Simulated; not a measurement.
Results of r²SCAN (PAW) for 1T (CdI2-type) ZrSe2.

Numerical settings: plane-wave cutoff 600 eV, 12×12×6 k mesh (along the axes of the cell as run), scalar-relativistic PAW data made under PBE.

Cell (measured lattice):

```cif
data_Se2Zr
_chemical_formula_sum 'Zr1 Se2'
_space_group_name_H-M_alt 'P 1'
_space_group_IT_number 1
_cell_length_a 3.77000
_cell_length_b 3.77000
_cell_length_c 6.12800
_cell_angle_alpha 90.000
_cell_angle_beta 90.000
_cell_angle_gamma 120.000
loop_
_space_group_symop_operation_xyz
  'x, y, z'
loop_
_atom_site_label
_atom_site_type_symbol
_atom_site_fract_x
_atom_site_fract_y
_atom_site_fract_z
_atom_site_occupancy
Zr1 Zr 0.00000 0.00000 0.00000 1
Se1 Se 0.33333 0.66667 0.25638 1
Se2 Se 0.66667 0.33333 0.74362 1
```

**Question.** Give the computed elastic constant C44, Poisson ratio, Voigt–Reuss–Hill bulk modulus, elastic constant C11, elastic constant C33, elastic constant C12, elastic constant C13 and elastic constant C66.

**Answer.** 
- elastic constant C44 = 12.9 GPa
- Poisson ratio = 0.235
- Voigt–Reuss–Hill bulk modulus = 40.1 GPa
- elastic constant C11 = 124 GPa
- elastic constant C33 = 47.0 GPa
- elastic constant C12 = 28.3 GPa
- elastic constant C13 = 13.2 GPa
- elastic constant C66 = 48.1 GPa

Note: the cell isn't this level's own, so it is under some stress, which shifts stiffness and frequencies.

Elastic constants are with the ions relaxed.
